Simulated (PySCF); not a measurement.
# CH3O (SMILES C[O]): levels of theory compared

We compute a comparison of 5 runs (UB3LYP/6-31G*, UBHLYP/def2-TZVPD, UPBE/def2-TZVPD, UPBE0/def2-TZVPD, UMP2/aug-cc-pVDZ) of CH3O. 

The calculation is run with PySCF 2.14.0.

## (1) The system as given

CH3O has 5 atoms, charge 0, and is taken as a doublet. SMILES: `C[O]`. The shape comes from a force field and isn't a relaxed structure.

Bond lengths: C1–O2 1.363 Å, C1–H3 1.099 Å, C1–H4 1.108 Å, C1–H5 1.099 Å. Angles: O2–C1–H3 113.3°, O2–C1–H4 105.3°, O2–C1–H5 113.2°, H3–C1–H4 106.4°, H3–C1–H5 111.7°, H4–C1–H5 106.2°.

## (2) The energy at UB3LYP/6-31G(d) (spherical functions) (run 1)

Contents of calc.py:

```python
from pyscf import gto, dft

system = gto.M(
    atom='''
C     -0.042228    -0.031360     0.018388
O      1.301006    -0.180462    -0.156614
H     -0.354900    -0.109574     1.068747
H     -0.265804     1.006908    -0.298302
H     -0.638671    -0.685968    -0.632283
''',
    spin=1,
    basis='6-31g*',
    verbose=4,
    max_memory=7440,
)

ks = dft.UKS(system)
ks.xc = 'b3lyp'
ks.conv_tol = 1e-09
ks.grids.level = 4
ks.kernel()
if not ks.converged:
    ks = ks.newton().run(ks.mo_coeff, ks.mo_occ)

etot = ks.e_tot
print('E(%s) = %.9f' % ('B3LYP', etot))
```

Command:

```bash
$ OMP_NUM_THREADS=4 python calc.py
```

The log of the run:

```text
PySCF version 2.14.0

[... 54 lines left out ...]
WARN: HOMO -0.326888965698823 >= LUMO -0.326888965698824
[... 62 lines left out ...]
converged SCF energy = -115.048148062843  <S^2> = 0.75290938  2S+1 = 2.0029073
E(B3LYP) = -115.048148063
```

Wall time 1.9 s (4 threads of Arm Neoverse V2, shared host); peak memory 0.22 GiB.

## (3) The energy at UBHLYP/def2-TZVPD (run 2)

Contents of job.py:

```python
from pyscf import gto, dft

molecule = gto.Mole()
molecule.atom = '''
C   -0.042228  -0.031360   0.018388
O    1.301006  -0.180462  -0.156614
H   -0.354900  -0.109574   1.068747
H   -0.265804   1.006908  -0.298302
H   -0.638671  -0.685968  -0.632283
'''
molecule.basis = 'def2-tzvpd'
molecule.spin = 1
molecule.charge = 0
molecule.verbose = 4
molecule.max_memory = 7440
molecule.build()

mf = dft.UKS(molecule, xc='bhandhlyp')
mf.grids.level = 4
mf.conv_tol = 1e-09
mf.kernel()
if not mf.converged:
    mf = mf.newton().run(mf.mo_coeff, mf.mo_occ)

energy = mf.e_tot
print('E = %.10f Eh' % energy)
```

Command:

```bash
$ OMP_NUM_THREADS=4 python job.py
```

The log of the run:

```text
PySCF version 2.14.0

[... 54 lines left out ...]
WARN: HOMO -0.33359917176695 >= LUMO -0.333599171766951
[... 74 lines left out ...]
converged SCF energy = -115.041211616001  <S^2> = 0.75578112  2S+1 = 2.0057728
E = -115.0412116160 Eh
```

Run time: 6.3 s. Hardware: 4 threads of Arm Neoverse V2, shared host; peak memory 0.53 GiB.

Run 3 isn't shown in full; the table further down has it.

## (4) A single-point energy at UPBE0/def2-TZVPD (run 4)

Contents of job.py:

```python
from pyscf import gto, dft

molecule = gto.M(
    atom='''
C   -0.042228  -0.031360   0.018388
O    1.301006  -0.180462  -0.156614
H   -0.354900  -0.109574   1.068747
H   -0.265804   1.006908  -0.298302
H   -0.638671  -0.685968  -0.632283
''',
    charge=0,
    max_memory=7440,
    spin=1,
    basis='def2-tzvpd',
    verbose=4,
)

myscf = dft.UKS(molecule)
myscf.xc = 'pbe0'
myscf.grids.level = 4
myscf.conv_tol = 1e-09
myscf.kernel()
if not myscf.converged:
    myscf = myscf.newton().run(myscf.mo_coeff, myscf.mo_occ)

e_tot = myscf.e_tot
print('Final energy', e_tot)
```

Command:

```bash
$ OMP_NUM_THREADS=4 python job.py
```

The log of the run:

```text
PySCF version 2.14.0

[... 53 lines left out ...]
WARN: HOMO -0.326430178823227 >= LUMO -0.326430178823228
[... 70 lines left out ...]
converged SCF energy = -114.969346290295  <S^2> = 0.75430907  2S+1 = 2.0043044
Final energy -114.96934629029488
```

It took 6 s on 4 threads of Arm Neoverse V2, shared host; peak memory 0.53 GiB.

## (5) The energy at UMP2/aug-cc-pVDZ (run 5)

Contents of job.py:

```python
from pyscf import gto, scf, mp

molecule = gto.M(
    atom='''
C       -0.042228      -0.031360       0.018388
O        1.301006      -0.180462      -0.156614
H       -0.354900      -0.109574       1.068747
H       -0.265804       1.006908      -0.298302
H       -0.638671      -0.685968      -0.632283
''',
    basis='aug-cc-pvdz',
    verbose=4,
    spin=1,
    charge=0,
    max_memory=7440,
)

mf = scf.UHF(molecule)
mf.conv_tol = 1e-09
mf.kernel()
if not mf.converged:
    mf = mf.newton().run(mf.mo_coeff, mf.mo_occ)

pt = mp.MP2(mf).run()
e_tot = pt.e_tot
print('Final energy', e_tot)
```

Command:

```bash
$ OMP_NUM_THREADS=4 python job.py
```

The log of the run:

```text
PySCF version 2.14.0

[... 125 lines left out ...]
converged SCF energy = -114.438697057329  <S^2> = 0.76005077  2S+1 = 2.0100256
[... 1 line left out ...]
******** <class 'pyscf.mp.ump2.UMP2'> ********
nocc = (np.int64(9), np.int64(8)), nmo = (73, 73)
E(UMP2) = -114.748754846876  E_corr = -0.310057789546845
E(SCS-UMP2) = -114.747379748415  E_corr = -0.308682691086303
E_corr(same-spin) = -0.0731384496575903
E_corr(oppo-spin) = -0.236919339889255
Final energy -114.74875484687601
```

It took 0.94 s on 4 threads of Arm Neoverse V2, shared host; peak memory 0.16 GiB.

## (6) All runs side by side

```csv
run,level,integration grid,energy (Eh),dipole moment (D) of the reference,HOMO energy (eV),LUMO energy (eV),wall time
1,UB3LYP/6-31G* (spherical functions),4,-115.048148,1.98,-7.07,-3.53,1.9 s
2,UBHLYP/def2-TZVPD,4,-115.041212,1.99,-9.55,-1.83,6.3 s
3,UPBE/def2-TZVPD,4,-114.963095,2.11,-6.04,-5.32,3.6 s
4,UPBE0/def2-TZVPD,4,-114.969346,2.02,-7.81,-3.55,6 s
5,UMP2/aug-cc-pVDZ,–,-114.748755,1.90,-12.11,0.95,0.94 s
```

## (7) What came out

```
                                                         quantity          value
                                              run 5: total energy  -114.74875 Eh
                      run 5: dipole moment (Hartree–Fock density)         1.90 D
run 5: HOMO energy (Hartree–Fock orbitals) (highest over α and β)      -12.11 eV
 run 5: LUMO energy (Hartree–Fock orbitals) (lowest over α and β)        0.95 eV
                                        run 5: correlation energy     -310.1 mEh
                         run 5: ⟨S²⟩ of the reference determinant          0.760
```

In words: Over runs 1, 2, 3, 4 the dipole moment (its size) runs from 1.98 D (UB3LYP/6-31G*) to 2.11 D (UPBE/def2-TZVPD). The two ends differ in method and basis. Totals of different functionals can't be ranked against each other. All runs together took 19 s, the longest 6.3 s.
